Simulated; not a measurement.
Job for the program: U-PBE/aug-cc-pVTZ on LiF, a point of a bond scan (R = 1.874 Å).

Input:
```yaml
crystal:
  periodic: [false, false, false]
  atoms:
    - {symbol: Li, position_ang: [-0.00000000, -0.00000000, -1.17123669]}
    - {symbol: F, position_ang: [0.00000000, 0.00000000, 0.70274201]}
basis:
  gaussian:
    orbitals: aug-cc-pVTZ
hamiltonian:
  xc: {name: PBE}
magnetization: {spin_polarized: true, initial_magnetization: 0}
```

Output:

```
Functional definition: PBE
[...]
integrals: 0.01 GiB planned
360 factors; their error is unknown
mean field: 0.21 GiB planned
mean field evaluation 1: about -2916.2377 eV, gradient 3.7e1 eV
mean field evaluation 2: about -2659.8623 eV, gradient 1.5e2 eV
mean field evaluation 4: about -2920.6024 eV, gradient 5.2e0 eV
mean field evaluation 8: about -2920.6637 eV, gradient 1.7e-1 eV
mean field -2920.66378656 eV, -107.3324144592 hartree, gradient 1.8e-5 eV, S^2 0.000000; 0 other end points of the search recorded, 0 dependent functions left out
reference -2920.66383363 eV, -107.3324161890 hartree; 6, 6 occupied and 86, 86 virtual orbitals, 360 factors
Total energy: -2920.66383363 eV, -107.3324161890 hartree
```

The run converged.

Cost: very roughly 1.7 core-seconds.
